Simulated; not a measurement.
**Match the barriers**

Saddle point of C3H6O2, singlet (C₃H₆O₂ (CCOC=O) → CH₂O₂ ([O][CH][OH]) + C₂H₄ (C=C); bonds formed: O1–H9; bonds broken: O4–C5, C8–H9), PBE0-D4/def2-TZVP structure:

```
11
angstrom
O -0.5914 -1.6414 -0.3091
C -0.2519 -1.0579 -1.3741
H -0.0731 -1.6913 -2.2630
O -0.0885 0.1736 -1.5023
C 0.2306 1.1304 0.1822
H 1.1945 1.4066 -0.2258
H -0.5763 1.8066 -0.0682
C 0.1284 0.2815 1.2832
H -0.3008 -0.7769 0.5781
H 1.0471 -0.0576 1.7509
H -0.7186 0.4263 1.9483
```

Computed with an electronic-structure code (basis: def2-TZVPP, with def2-QZVPP for the basis limit); correlated methods freeze the cores. Extrapolation: Hartree–Fock as exp(−7.88 √X), correlation as X^−2.97. Four methods, as single points on the PBE0-D4 structures, gave these electronic barriers from the start structure: 174.9, 211.9, 238.6, 282.6 kJ/mol.

(1) The methods were, in alphabetical order, BHLYP-D4, HF, PBE0-D4, SPW92. Which gave which? (A judgement: the text doesn't fix the answer.)

No T1 diagnostic of these runs exceeds 0.022.

Results:

(1) Computed: SPW92 174.9; PBE0-D4 211.9; BHLYP-D4 238.6; HF 282.6 kJ/mol. For comparison, CCSD(T) at an estimated basis limit (MP2 extrapolated from triple and quadruple zeta, plus CCSD(T) − MP2 in triple zeta) gives 226.6 kJ/mol.

Labels in which every atom is bracketed show which atoms are joined, not bond orders.

For scale, one of the runs: CCSD(T)/def2-TZVPP, 239 basis functions, launched by `dft run in.yaml --threads 4 --pin off --events-out ev --progress --plain --max-ram 9574MiB`. The run took 120 s on 4 CPU threads of a Oxide Virtual Turin-like (shared host), with 5 GiB of host memory at its peak.
